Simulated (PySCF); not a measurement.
Gas-phase reaction: t-C2H2Cl2 + 2 C3H7 (n-propyl) ⇌ Cl2 + 2 C4H8 (1-butene)

Method: PySCF energies (xtb for GFN2) plus ideal-gas RRHO corrections (1 bar). † marks an energy on the PBE0/def2-TZVP geometry and frequencies; other levels use their own. Open shells (unrestricted): C3H7 (n-propyl) (multiplicity 2); the rest are closed-shell singlets. GFN2 has no spin-polarisation term. B3LYP is the form with VWN-RPA correlation. Warning, point group unlike the PBE0 one: C3H7 (n-propyl) (GFN2-xTB).

```json
[
 {"level": "B3LYP/def2-TZVP†", "ΔH°(298 K), kJ": "…"},
 {"level": "GFN2-xTB", "ΔH°(298 K), kJ": "-300"},
 {"level": "PBE0/def2-QZVP†", "ΔH°(298 K), kJ": "…"},
 {"level": "PBE0/def2-SVP†", "ΔH°(298 K), kJ": "-157"},
 {"level": "PBE0/def2-TZVP", "ΔH°(298 K), kJ": "-167"},
 {"level": "r2SCAN/def2-TZVP†", "ΔH°(298 K), kJ": "…"},
 {"level": "ωB97M-V/def2-TZVP†", "ΔH°(298 K), kJ": "…"},
 {"level": "ωB97X-V/def2-TZVP†", "ΔH°(298 K), kJ": "-186"}
]
```

Fill in the missing entries.


- B3LYP/def2-TZVP†, ΔH°(298 K), kJ: -183
- PBE0/def2-QZVP†, ΔH°(298 K), kJ: -168
- r2SCAN/def2-TZVP†, ΔH°(298 K), kJ: -147
- ωB97M-V/def2-TZVP†, ΔH°(298 K), kJ: -199
